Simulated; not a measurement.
# Nudged elastic band run: BClFH₃

Input file:

```yaml
crystal:
  periodic: [false, false, false]
  atoms:
    - { symbol: B, position_ang: [-0.024302, 0.562899, 0.13326] }
    - { symbol: Cl, position_ang: [-0.079929, 1.020658, 1.825903] }
    - { symbol: H, position_ang: [1.021534, 0.425868, -0.438002] }
    - { symbol: F, position_ang: [-1.154304, 0.376355, -0.510897] }
    - { symbol: H, position_ang: [0.033307, -2.672827, 0.549957] }
    - { symbol: H, position_ang: [0.208893, -2.383553, 1.231079] }
basis:
  gaussian: { orbitals: def2-SVP }
hamiltonian:
  xc: b3lyp
neb:
  order_check: false
  images: 3
  f_tol: 0.05
  max_iterations: 60
  climbing: true
  final_atoms:
    - { symbol: B, position_ang: [0.05884161, -0.28766429, -0.53582798] }
    - { symbol: Cl, position_ang: [0.22372558, -0.18449387, 2.49917608] }
    - { symbol: H, position_ang: [0.92376922, 0.54794093, -0.62981911] }
    - { symbol: F, position_ang: [-1.199753, 0.10131548, -0.65206567] }
    - { symbol: H, position_ang: [0.2713933, -1.47203239, -0.42616198] }
    - { symbol: H, position_ang: [-0.27277772, -1.37566587, 2.53599866] }
  initial_path:
    images:
      - { positions_ang: [[-0.024302, 0.562899, 0.13326], [-0.079929, 1.020658, 1.825903], [1.021534, 0.425868, -0.438002], [-1.154304, 0.376355, -0.510897], [0.033307, -2.672827, 0.549957], [0.208893, -2.383553, 1.231079]] }
      - { positions_ang: [[-0.01368018, 0.29053805, 0.07568731], [-0.03749326, 0.47539099, 2.02612414], [1.02340495, 0.23553945, -0.509006], [-1.15141941, 0.20856887, -0.57412976], [0.04930466, -2.04231899, 0.49048982], [0.13508224, -1.83831837, 1.28213449]] }
      - { positions_ang: [[-0.00305836, 0.01817709, 0.01811462], [0.00494248, -0.06987602, 2.22634528], [1.0252759, 0.0452109, -0.58001], [-1.14853481, 0.04078275, -0.63736252], [0.06530231, -1.41181097, 0.43102265], [0.06127147, -1.29308375, 1.33318997]] }
      - { positions_ang: [[0.02789162, -0.1347436, -0.25885668], [0.11433403, -0.12718495, 2.36276068], [0.97452256, 0.29657592, -0.60491456], [-1.17414391, 0.07104911, -0.6447141], [0.16834781, -1.44192168, 0.00243033], [-0.10575312, -1.33437481, 1.93459432]] }
      - { positions_ang: [[0.05884161, -0.28766429, -0.53582798], [0.22372558, -0.18449387, 2.49917608], [0.92376922, 0.54794093, -0.62981911], [-1.199753, 0.10131548, -0.65206567], [0.2713933, -1.47203239, -0.42616198], [-0.27277772, -1.37566587, 2.53599866]] }
```

Command:

```bash
$ dft run input.yaml --threads 1 --pin off --max-ram 2048MiB --backend cpu --events-out ev --progress --plain --runs-dir out
```

Output, in part (warnings, iteration lines, the closing report on the highest movable image, with atoms numbered from 0):

```
NEB end point (image 0): max|allowed force component| = 1.151e-2 eV/Å (the criterion of neb.relax_end_points is 1.000e-2)
NEB end point (image 4): max|allowed force component| = 5.812e-3 eV/Å (the criterion of neb.relax_end_points is 1.000e-2)
NEB iter   1: max|band force component| = 5.821e0 eV/Å  barrier→ = 2.6829 eV  barrier← = 1.9019 eV  Δτ_max = 0.1930 Å  (119 SCF iters)
NEB iter   2: max|band force component| = 1.981e0 eV/Å  barrier→ = 1.7206 eV  barrier← = 0.9397 eV  Δτ_max = 0.2000 Å  (96 SCF iters)
NEB iter   3: max|band force component| = 1.290e0 eV/Å  barrier→ = 1.5216 eV  barrier← = 0.7407 eV  Δτ_max = 0.1363 Å  (96 SCF iters)
NEB iter   4: max|band force component| = 1.149e0 eV/Å  barrier→ = 1.3816 eV  barrier← = 0.6007 eV  Δτ_max = 0.1185 Å  (83 SCF iters)
NEB iter   5: max|band force component| = 5.176e-1 eV/Å  barrier→ = 1.2866 eV  barrier← = 0.5057 eV  Δτ_max = 0.0295 Å  (84 SCF iters)
NEB iter   6: max|band force component| = 9.111e-1 eV/Å  barrier→ = 1.3086 eV  barrier← = 0.5276 eV  CI = image 2  Δτ_max = 0.1239 Å  (88 SCF iters)
NEB iter   7: max|band force component| = 6.893e-1 eV/Å  barrier→ = 1.4938 eV  barrier← = 0.7129 eV  CI = image 2  Δτ_max = 0.0589 Å  (86 SCF iters)
NEB iter   8: max|band force component| = 9.128e-1 eV/Å  barrier→ = 1.5289 eV  barrier← = 0.7479 eV  CI = image 2  Δτ_max = 0.0292 Å  (87 SCF iters)
NEB iter   9: max|band force component| = 5.191e-1 eV/Å  barrier→ = 1.5118 eV  barrier← = 0.7309 eV  CI = image 2  Δτ_max = 0.0294 Å  (80 SCF iters)
NEB iter  10: max|band force component| = 2.675e-1 eV/Å  barrier→ = 1.5003 eV  barrier← = 0.7194 eV  CI = image 2  Δτ_max = 0.0293 Å  (88 SCF iters)
NEB iter  11: max|band force component| = 4.731e-1 eV/Å  barrier→ = 1.4972 eV  barrier← = 0.7163 eV  CI = image 2  Δτ_max = 0.0147 Å  (88 SCF iters)
NEB iter  12: max|band force component| = 1.121e-1 eV/Å  barrier→ = 1.4960 eV  barrier← = 0.7151 eV  CI = image 2  Δτ_max = 0.0122 Å  (76 SCF iters)
NEB iter  13: max|band force component| = 3.001e-2 eV/Å  barrier→ = 1.4958 eV  barrier← = 0.7148 eV  CI = image 2  Δτ_max = 0.0000 Å  (148 SCF iters)
Total energy: -15958.95686426 eV, -586.4808473920 hartree
Atom 0 at     0.010032    -0.282305     0.025491 Å, force    -0.011372    -0.023233     0.001579 eV/Å
Atom 1 at     0.017359     0.127176     2.133995 Å, force     0.004786     0.003940     0.012523 eV/Å
Atom 2 at     1.051855     0.130303    -0.396510 Å, force     0.004197     0.000360     0.002981 eV/Å
Atom 3 at    -1.169854     0.064048    -0.475550 Å, force    -0.000457     0.000672    -0.007007 eV/Å
Atom 4 at     0.077805    -1.574599     0.265601 Å, force     0.000312     0.020296     0.005235 eV/Å
Atom 5 at     0.018003    -1.135222     1.238274 Å, force     0.002533    -0.002034    -0.015310 eV/Å
Dipole moment:     0.145453    -0.299624    -0.005486 e Å
```

The forces met the threshold. Neighbouring images differ by up to 1.3 eV, so the band resolves the path poorly. Another band between the same ends (5 images) ends at a top of the same energy, where a vibrational analysis finds 1 clearly imaginary mode. So few images can step over the top or miss a turn of the path. The orbitals stay closed-shell, which can raise the energy where a bond breaks towards radicals; this wasn't checked here.

Final band (atoms are numbered from 1 in the order of the input):

| image | path coordinate (Å) | energy (kcal/mol) | B1–Cl2 (Å) | H5–H6 (Å) | B1–H5 (Å) |
| --- | --- | --- | --- | --- | --- |
| 0 | 0.00 | 0.0 | 1.75 | 0.76 | 3.26 |
| 1 | 1.12 | 3.8 | 1.77 | 0.76 | 2.28 |
| 2 | 2.24 | 34.5 | 2.15 | 1.07 | 1.32 |
| 3 | 3.19 | 19.5 | 2.91 | 1.94 | 1.21 |
| 4 | 4.13 | 18.0 | 3.04 | 3.01 | 1.21 |

Time of the run: 64 s on 1 thread of Arm Neoverse V1 (shared host), peak memory 0.11 GiB.
